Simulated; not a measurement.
PBE against CCSD(T) for hydrogen isocyanide. Each level is taken at its own relaxed geometries (where no basis is named, def2-TZVP; correlated levels with the program's default frozen cores; DFT functionals carry a dispersion term only where D3 is named; B3LYP without a tag has the VWN-RPA local term).

The structure compared is the lowest at CCSD(T) among those that both levels reach and that pass the checks made (modes over 15 cm⁻¹, clear bonding, no singlet with degenerate open orbitals and, where defined, T1 under 0.022 for singlets or 0.03 for open shells and <S²> within 0.1 of the pure value). Its geometry at CCSD(T):

```xyz
3

C      1.1031     0.1694    -0.0132
N     -0.0576    -0.0088     0.0006
H     -1.0455    -0.1605     0.0124
```
Charge 0, spin multiplicity 1.

```tsv
quantity	B3LYP/6-31G*	HF/6-31G*	HF/STO-3G	PBE	r2SCAN	B3LYP (VWN5)	PBE0	CCSD(T)	PBE − CCSD(T)
mean N–C bond of the singlet (Å)	1.177	1.154	1.170	1.176	1.167	1.164	1.163	1.174	+0.001
mean N–H bond of the singlet (Å)	1.001	0.985	1.011	1.006	0.998	0.998	0.997	1.000	+0.007
highest mode of the singlet (cm⁻¹)	3825	4094	4229	3697	3789	3793	3828	3786	-88
harmonic zero-point energy of the singlet (kcal/mol)	9.81	10.70	11.53	9.47	9.75	9.75	9.90	9.62	-0.15
```

Singlets are restricted at PBE, r2SCAN, B3LYP (VWN5), PBE0, CCSD(T). Singlets are unrestricted at B3LYP/6-31G*, HF/6-31G*, HF/STO-3G. CCSD(T) started from a stationary point reached with PBE0/def2-TZVP. Only some starts were tried; other isomers or loose complexes may lie lower. Multiplicity 3 is left out (<S²> = 2.329 for the reference determinant at CCSD(T)). Multiplicity 5 is left out (unconverged or unlike at the two levels, or too high above the lowest end found). Modes are matched by rank, not by symmetry. 

CCSD(T) is a level with limits of its own, so these are differences from it and not errors. Differences are taken before rounding.
Bonds are judged by distance (1.2 times the sum of covalent radii, 1.32 for bridging hydrogen, 1.5 where pieces are held stiffly; atoms across a flat four-ring of two O, N, S or halogen bridges, and doubly bridged s-block atoms, are not joined).
